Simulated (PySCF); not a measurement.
Isomers of C4H3N, one conformer each; single-point electronic energies without zero-point terms and without any empirical dispersion term.

Level: wB97X-D/pcSseg-2 in PySCF, non-relativistic, each on one gas-phase PBE0-D3(BJ)/def2-TZVP geometry that isn't relaxed in the solvent. The solvent is an IEF-PCM continuum (Bondi radii, 1.10 Å for H, scaled by 1.2). The model holds no explicit solvent molecules, cavitation or dispersion.

```csv
isomer,"relative energy, gas (kcal/mol)",dipole (D)
cyanoallene (`C=C=CC#N`),0.0,4.51
3-butynenitrile (`C#CCC#N`),6.5,3.76
propynyl isocyanide (`[C-]#[N+]C#CC`),24.0,4.19
1-isocyanoprop-2-yne (`[C-]#[N+]CC#C`),28.6,3.63
```

Question: How do the relative energies look in chloroform (ε = 4.711)?

Answer: 
```tsv
isomer	relative energy, solvent (kcal/mol)	E(solvent) − E(gas) (kcal/mol)	dipole in solvent (D)
cyanoallene (`C=C=CC#N`)	0.0	-4.9	5.58
3-butynenitrile (`C#CCC#N`)	5.5	-5.8	4.50
propynyl isocyanide (`[C-]#[N+]C#CC`)	26.1	-2.8	5.14
1-isocyanoprop-2-yne (`[C-]#[N+]CC#C`)	28.5	-5.0	4.29
```

The order is unchanged. 3-butynenitrile (`C#CCC#N`) gains most from the continuum, while cyanoallene (`C=C=CC#N`) has the largest gas-phase dipole. The gains span 3.0 kcal/mol, the gas-phase energies 28.6 kcal/mol.

Time and hardware: 8 timed runs behind this (wB97X-D/pcSseg-2 NMR shielding; inputs of 8 atoms) took 14 to 19 s of wall time each (median 16 s), on one thread of various Arm Neoverse and Intel Xeon processors. The hosts were shared with other jobs.
